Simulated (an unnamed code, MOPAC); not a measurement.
Vertical ionisation energy to the doublet of unsaturated hydrocarbons, in eV, species as SMILES. Terms: no dispersion term unless named; spin-orbit terms left out; non-relativistic; UHF or UKS for open shells; each state is the SCF solution reached for its charge and spin. First-principles rows: single points at B3LYP-D3(BJ) geometries (unnamed code). Semi-empirical rows: differences of heats of formation at the shared geometry for vertical values.

wB97M-V/def2-TZVPD (unnamed code) is a level with limits of its own, not a measurement.

The rows were drawn at random among computed neutral closed-shell members with both values; the withheld row is one of them. Species whose geometry shows other bonds than their SMILES are left out. No case is left out for the size of its miss. Left out are saddle points of the reference geometry, anions that the best level run finds unbound, excited spin states, species near biochemistry, 298 K rows of species without real B3LYP wavenumbers, cases with under five habitual levels, runs that failed or that the program found above a lower state of the same kind, table entries that another table contradicts, and a share of species set aside by lot. Sets whose x spans too little, or whose line has r² under 0.6, are not shown.

| case | PM6 (MOPAC) (x) | wB97M-V/def2-TZVPD (unnamed code) (y) |
|---|---|---|
| C=CC | 9.77 | 9.78 |
| C#CC#C | 10.21 | 9.99 |
| C/C=C/C | 9.16 | 9.15 |
| C1C=C1 | 9.93 | 9.78 |
| C/C=C\C=C | 8.71 | 8.51 |

Q: Fit y = a + b·x by least squares, and use it to estimate the value at wB97M-V/def2-TZVPD (unnamed code) for C1=CCC1 [cyclobutene], where PM6 (MOPAC) gives 9.45 eV.

A: Means: x 9.5560, y 9.4420. Sums about the means: Sxx 1.4859, Sxy 1.4612. Slope b = Sxy/Sxx = 0.9834, intercept a = mean y - b·mean x = 0.045; the rows scatter about the line by 0.096 (root mean square), r² = 0.97. A constant shift, the mean of y - x, would give 9.34 eV. Prediction for C1=CCC1 [cyclobutene]: 9.34 eV. The value at wB97M-V/def2-TZVPD (unnamed code) is 9.46 eV, so the fit misses by -0.12 eV, against -0.01 eV without it. The fit is meant for species like these alone.
